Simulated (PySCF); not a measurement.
# H2O: NMR shifts at several levels of theory, part 2 of 2

PySCF 2.14.0. Atoms count from 0.

## Step 8: NMR shieldings: BP86/def2-QZVP

Job settings and geometry (Å):

```
{"job": {"kind": "nmr", "xc": "BP86", "basis": "def2-QZVP", "pop": false}, "charge": 0, "multiplicity": 1}
O      0.004291     0.378521    -0.002555
H     -0.768585    -0.189524    -0.011120
H      0.775774    -0.191535     0.001121
```

With the program's defaults for keys left out, this is: GIAO BP86/def2-QZVP NMR shielding, non-relativistic, gas phase.

What it wrote:

```text
coarse grid: 2328 points
cycle   1  E = -76.3637409457  dE =  6.141e-02  |g| = 7.976e-01  |ddm| = 8.700e-01
cycle   2  E = -75.9743715729  dE =  3.894e-01  |g| = 1.632e+00  |ddm| = 9.957e-01
cycle   3  E = -76.4743862451  dE = -5.000e-01  |g| = 5.386e-02  |ddm| = 7.233e-01
cycle   4  E = -76.4750403898  dE = -6.541e-04  |g| = 1.099e-02  |ddm| = 3.118e-02
cycle   5  E = -76.4750577854  dE = -1.740e-05  |g| = 2.708e-03  |ddm| = 6.645e-03
cycle   6  E = -76.4750591150  dE = -1.330e-06  |g| = 1.224e-04  |ddm| = 9.920e-04
final grid: 21952 points
cycle   7  E = -76.4725301944  dE = -1.049e-04  |g| = 2.223e-03  |ddm| = 7.007e-02
cycle   8  E = -76.4725305656  dE = -3.711e-07  |g| = 3.970e-04  |ddm| = 1.245e-03
cycle   9  E = -76.4725305827  dE = -1.713e-08  |g| = 9.335e-05  |ddm| = 2.693e-04
cycle  10  E = -76.4725305833  dE = -6.241e-10  |g| = 5.547e-05  |ddm| = 6.487e-05
cycle  11  E = -76.4725305838  dE = -5.014e-10  |g| = 1.656e-05  |ddm| = 2.752e-05
converged SCF energy = -76.4725305838

GIAO shielding tensors (ppm)
atom      isotropic    diamagn.    paramagn.     s11        s22        s33       span
  0 O      327.312     379.970     -52.658    298.635    322.341    360.960     62.325
  1 H       31.112      30.702       0.410     24.003     25.403     43.930     19.927
  2 H       31.111      30.700       0.411     24.002     25.402     43.928     19.926
```

Wall time 1.8 s (1 thread of Intel Xeon at 2.30GHz, shared host); peak memory 0.38 GiB.

This run: σ O0 327.3, H1 31.11 ppm (means over like atoms).

## Step 9: Shielding tensors: OPBE/def2-QZVP

Job settings and geometry (Å):

```
{"job": {"kind": "nmr", "xc": "OPBE", "basis": "def2-QZVP", "pop": false}, "charge": 0, "multiplicity": 1}
O      0.004291     0.378521    -0.002555
H     -0.768585    -0.189524    -0.011120
H      0.775774    -0.191535     0.001121
```

Method: GIAO OPBE/def2-QZVP NMR shielding, non-relativistic, gas phase.

What it wrote:

```text
coarse grid: 2328 points
cycle   1  E = -76.3328637982  dE =  4.407e-02  |g| = 7.429e-01  |ddm| = 8.742e-01
cycle   2  E = -76.0102083818  dE =  3.227e-01  |g| = 1.476e+00  |ddm| = 1.049e+00
cycle   3  E = -76.4330405095  dE = -4.228e-01  |g| = 3.901e-02  |ddm| = 7.476e-01
cycle   4  E = -76.4333203935  dE = -2.799e-04  |g| = 8.762e-03  |ddm| = 4.872e-02
cycle   5  E = -76.4333313447  dE = -1.095e-05  |g| = 2.065e-03  |ddm| = 4.445e-03
cycle   6  E = -76.4333320657  dE = -7.210e-07  |g| = 1.400e-04  |ddm| = 1.822e-03
final grid: 21952 points
cycle   7  E = -76.4338757140  dE = -1.539e-04  |g| = 1.164e-02  |ddm| = 5.851e-02
cycle   8  E = -76.4338309292  dE =  4.478e-05  |g| = 1.944e-02  |ddm| = 1.173e-02
cycle   9  E = -76.4338940815  dE = -6.315e-05  |g| = 1.246e-03  |ddm| = 8.240e-03
cycle  10  E = -76.4338943664  dE = -2.849e-07  |g| = 6.822e-05  |ddm| = 6.065e-04
cycle  11  E = -76.4338943673  dE = -9.060e-10  |g| = 9.664e-06  |ddm| = 4.549e-05
converged SCF energy = -76.4338943673

GIAO shielding tensors (ppm)
atom      isotropic    diamagn.    paramagn.     s11        s22        s33       span
  0 O      329.257     378.673     -49.416    300.858    325.709    361.203     60.345
  1 H       31.131      31.282      -0.151     23.960     25.382     44.050     20.091
  2 H       31.129      31.279      -0.150     23.959     25.382     44.048     20.089
```

Run time: 2 s. Hardware: 1 thread of Intel Xeon at 2.30GHz, shared host; peak memory 0.38 GiB.

This run: σ O0 329.3, H1 31.13 ppm (means over like atoms).

## Step 10: NMR shieldings: KT2/def2-QZVP

Job settings and geometry (Å):

```
{"job": {"kind": "nmr", "xc": "KT2", "basis": "def2-QZVP", "pop": false}, "charge": 0, "multiplicity": 1}
O      0.004291     0.378521    -0.002555
H     -0.768585    -0.189524    -0.011120
H      0.775774    -0.191535     0.001121
```

Method: GIAO KT2/def2-QZVP NMR shielding, non-relativistic, gas phase.

What it wrote:

```text
coarse grid: 2328 points
cycle   1  E = -77.3885424954  dE =  6.568e-02  |g| = 8.289e-01  |ddm| = 8.551e-01
cycle   2  E = -76.9907084291  dE =  3.978e-01  |g| = 1.627e+00  |ddm| = 1.055e+00
cycle   3  E = -77.5096557971  dE = -5.189e-01  |g| = 5.453e-02  |ddm| = 7.739e-01
cycle   4  E = -77.5103741684  dE = -7.184e-04  |g| = 1.066e-02  |ddm| = 3.420e-02
cycle   5  E = -77.5103905736  dE = -1.641e-05  |g| = 2.417e-03  |ddm| = 4.691e-03
cycle   6  E = -77.5103916346  dE = -1.061e-06  |g| = 3.150e-04  |ddm| = 1.562e-03
final grid: 21952 points
cycle   7  E = -77.5154207859  dE = -2.931e-04  |g| = 7.936e-03  |ddm| = 6.210e-02
cycle   8  E = -77.5154165356  dE =  4.250e-06  |g| = 6.441e-03  |ddm| = 4.048e-03
cycle   9  E = -77.5154204370  dE = -3.901e-06  |g| = 4.090e-03  |ddm| = 3.879e-03
cycle  10  E = -77.5154233310  dE = -2.894e-06  |g| = 1.382e-04  |ddm| = 1.667e-03
cycle  11  E = -77.5154233348  dE = -3.830e-09  |g| = 1.891e-05  |ddm| = 8.477e-05
cycle  12  E = -77.5154233349  dE = -6.119e-11  |g| = 1.017e-06  |ddm| = 9.899e-06
converged SCF energy = -77.5154233349

GIAO shielding tensors (ppm)
atom      isotropic    diamagn.    paramagn.     s11        s22        s33       span
  0 O      328.601     388.249     -59.648    301.061    324.987    359.753     58.693
  1 H       31.135      30.421       0.714     24.036     25.535     43.834     19.798
  2 H       31.134      30.416       0.718     24.035     25.534     43.832     19.797
```

It took 2.1 s on 1 thread of Intel Xeon at 2.30GHz, shared host; peak memory 0.38 GiB.

Key values: σ O0 328.6, H1 31.13 ppm (means over like atoms).

## Step 11: NMR shieldings: KT3/def2-QZVP

Job settings and geometry (Å):

```
{"job": {"kind": "nmr", "xc": "KT3", "basis": "def2-QZVP", "pop": false}, "charge": 0, "multiplicity": 1}
O      0.004291     0.378521    -0.002555
H     -0.768585    -0.189524    -0.011120
H      0.775774    -0.191535     0.001121
```

Method: GIAO KT3/def2-QZVP NMR shielding, non-relativistic, gas phase.

What it wrote:

```text
coarse grid: 2328 points
cycle   1  E = -77.3189190521  dE =  6.373e-02  |g| = 8.242e-01  |ddm| = 8.595e-01
cycle   2  E = -76.8931443841  dE =  4.258e-01  |g| = 1.652e+00  |ddm| = 1.145e+00
cycle   3  E = -77.4402081426  dE = -5.471e-01  |g| = 5.072e-02  |ddm| = 8.532e-01
cycle   4  E = -77.4407823902  dE = -5.742e-04  |g| = 9.721e-03  |ddm| = 4.065e-02
cycle   5  E = -77.4407972723  dE = -1.488e-05  |g| = 2.180e-03  |ddm| = 4.668e-03
cycle   6  E = -77.4407981221  dE = -8.498e-07  |g| = 3.109e-04  |ddm| = 1.938e-03
final grid: 21952 points
cycle   7  E = -77.4453230855  dE = -2.787e-04  |g| = 1.089e-02  |ddm| = 6.107e-02
cycle   8  E = -77.4452959119  dE =  2.717e-05  |g| = 1.505e-02  |ddm| = 9.275e-03
cycle   9  E = -77.4453331156  dE = -3.720e-05  |g| = 2.778e-03  |ddm| = 7.092e-03
cycle  10  E = -77.4453345063  dE = -1.391e-06  |g| = 1.352e-04  |ddm| = 1.288e-03
cycle  11  E = -77.4453345099  dE = -3.648e-09  |g| = 2.053e-05  |ddm| = 8.713e-05
cycle  12  E = -77.4453345100  dE = -7.141e-11  |g| = 7.460e-07  |ddm| = 9.629e-06
converged SCF energy = -77.4453345100

GIAO shielding tensors (ppm)
atom      isotropic    diamagn.    paramagn.     s11        s22        s33       span
  0 O      326.887     385.905     -59.018    298.670    323.919    358.073     59.403
  1 H       31.235      30.881       0.353     24.160     25.702     43.841     19.681
  2 H       31.234      30.877       0.357     24.160     25.702     43.839     19.679
```

It took 2.4 s on 1 thread of Intel Xeon at 2.30GHz, shared host; peak memory 0.38 GiB.

In short: σ O0 326.9, H1 31.23 ppm (means over like atoms).

## Step 12: NMR shieldings: B97-D/def2-QZVP

Job settings and geometry (Å):

```
{"job": {"kind": "nmr", "xc": "B97-D", "basis": "def2-QZVP", "pop": false}, "charge": 0, "multiplicity": 1}
O      0.004291     0.378521    -0.002555
H     -0.768585    -0.189524    -0.011120
H      0.775774    -0.191535     0.001121
```

Method: GIAO B97-D/def2-QZVP NMR shielding, non-relativistic, gas phase.

What it wrote:

```text
coarse grid: 2328 points
cycle   1  E = -76.3129963123  dE =  6.238e-02  |g| = 8.082e-01  |ddm| = 8.622e-01
cycle   2  E = -75.9222141724  dE =  3.908e-01  |g| = 1.624e+00  |ddm| = 1.063e+00
cycle   3  E = -76.4284238518  dE = -5.062e-01  |g| = 4.983e-02  |ddm| = 7.699e-01
cycle   4  E = -76.4289649809  dE = -5.411e-04  |g| = 1.042e-02  |ddm| = 3.245e-02
cycle   5  E = -76.4289799211  dE = -1.494e-05  |g| = 2.621e-03  |ddm| = 5.206e-03
cycle   6  E = -76.4289811453  dE = -1.224e-06  |g| = 2.305e-04  |ddm| = 2.032e-03
final grid: 21952 points
cycle   7  E = -76.4309953797  dE = -1.232e-04  |g| = 4.188e-03  |ddm| = 5.293e-02
cycle   8  E = -76.4309908944  dE =  4.485e-06  |g| = 6.222e-03  |ddm| = 3.362e-03
cycle   9  E = -76.4309972342  dE = -6.340e-06  |g| = 8.936e-04  |ddm| = 2.626e-03
cycle  10  E = -76.4309973581  dE = -1.239e-07  |g| = 4.318e-05  |ddm| = 3.074e-04
cycle  11  E = -76.4309973585  dE = -3.268e-10  |g| = 2.811e-06  |ddm| = 2.074e-05
converged SCF energy = -76.4309973585

GIAO shielding tensors (ppm)
atom      isotropic    diamagn.    paramagn.     s11        s22        s33       span
  0 O      325.869     381.718     -55.848    296.968    321.082    359.558     62.590
  1 H       31.130      30.776       0.354     24.037     25.476     43.879     19.842
  2 H       31.129      30.773       0.356     24.036     25.475     43.876     19.841
```

It took 2.2 s on 1 thread of Intel Xeon at 2.30GHz, shared host; peak memory 0.38 GiB.

In short: σ O0 325.9, H1 31.13 ppm (means over like atoms).

## Step 13: Nuclear shieldings: B3LYP/def2-QZVP

Job settings and geometry (Å):

```
{"job": {"kind": "nmr", "xc": "B3LYP", "basis": "def2-QZVP", "pop": false}, "charge": 0, "multiplicity": 1}
O      0.004291     0.378521    -0.002555
H     -0.768585    -0.189524    -0.011120
H      0.775774    -0.191535     0.001121
```

With the program's defaults for keys left out, this is: GIAO B3LYP/def2-QZVP NMR shielding, non-relativistic, gas phase.

What it wrote:

```text
coarse grid: 2328 points
cycle   1  E = -76.3838061962  dE =  1.547e-02  |g| = 7.253e-01  |ddm| = 8.559e-01
cycle   2  E = -76.2098242889  dE =  1.740e-01  |g| = 1.221e+00  |ddm| = 8.034e-01
cycle   3  E = -76.4755295873  dE = -2.657e-01  |g| = 3.466e-02  |ddm| = 5.136e-01
cycle   4  E = -76.4757552030  dE = -2.256e-04  |g| = 7.392e-03  |ddm| = 1.658e-02
cycle   5  E = -76.4757629038  dE = -7.701e-06  |g| = 1.104e-03  |ddm| = 3.803e-03
final grid: 21952 points
cycle   6  E = -76.4727605540  dE = -6.629e-05  |g| = 1.800e-03  |ddm| = 5.428e-02
cycle   7  E = -76.4727607558  dE = -2.018e-07  |g| = 2.297e-04  |ddm| = 1.861e-03
cycle   8  E = -76.4727607612  dE = -5.430e-09  |g| = 7.853e-05  |ddm| = 1.701e-04
cycle   9  E = -76.4727607620  dE = -7.364e-10  |g| = 3.194e-05  |ddm| = 3.864e-05
cycle  10  E = -76.4727607621  dE = -1.529e-10  |g| = 6.529e-06  |ddm| = 1.298e-05
converged SCF energy = -76.4727607621

GIAO shielding tensors (ppm)
atom      isotropic    diamagn.    paramagn.     s11        s22        s33       span
  0 O      326.319     380.173     -53.855    298.241    319.693    361.023     62.782
  1 H       30.899      30.569       0.331     23.727     25.089     43.882     20.155
  2 H       30.898      30.566       0.332     23.726     25.088     43.880     20.154
```

Run time: 1.7 s. Hardware: 1 thread of Intel Xeon at 2.30GHz, shared host; peak memory 0.38 GiB.

Key values: σ O0 326.3, H1 30.90 ppm (means over like atoms).

## Step 14: Side by side: NMR shifts

Isotropic shieldings (ppm), means over like atoms, with basis size and wall time:

```
            run     H1     O0  functions    time
  X3LYP/6-31G-J  32.74  308.6         20  0.29 s
   PW91/6-31G-J  32.84  306.1         20  0.29 s
   HF/def2-QZVP  30.32  326.8        117   0.5 s
  LDA/def2-QZVP  30.58  333.4        117   1.4 s
  PBE/def2-QZVP  31.07  328.3        117   1.9 s
 BLYP/def2-QZVP  31.16  325.6        117   1.9 s
 BP86/def2-QZVP  31.11  327.3        117   1.8 s
 OPBE/def2-QZVP  31.13  329.3        117     2 s
  KT2/def2-QZVP  31.13  328.6        117   2.1 s
  KT3/def2-QZVP  31.23  326.9        117   2.4 s
B97-D/def2-QZVP  31.13  325.9        117   2.2 s
B3LYP/def2-QZVP  30.90  326.3        117   1.7 s
```

## Step 15: Outcome

What follows sums up all 2 parts.

| quantity | value |
| --- | --- |
| shieldings of H, O (X3LYP/6-31G-J, a mean where the table joins atoms) | H1 32.7, O0 308.6 ppm |
| range of the shielding of O0 | 306.1 to 333.4 ppm |

**Reading.** Single values in the summary come from the first run of each kind that ended normally (X3LYP/6-31G-J), which need not be the best level. At X3LYP/6-31G-J: The widest tensor belongs to O0: span 55 ppm, with a paramagnetic part of -80 ppm. Across the 12 runs the shielding of O0 moves most, between 306.1 (PW91/6-31G-J) and 333.4 ppm (LDA/def2-QZVP).
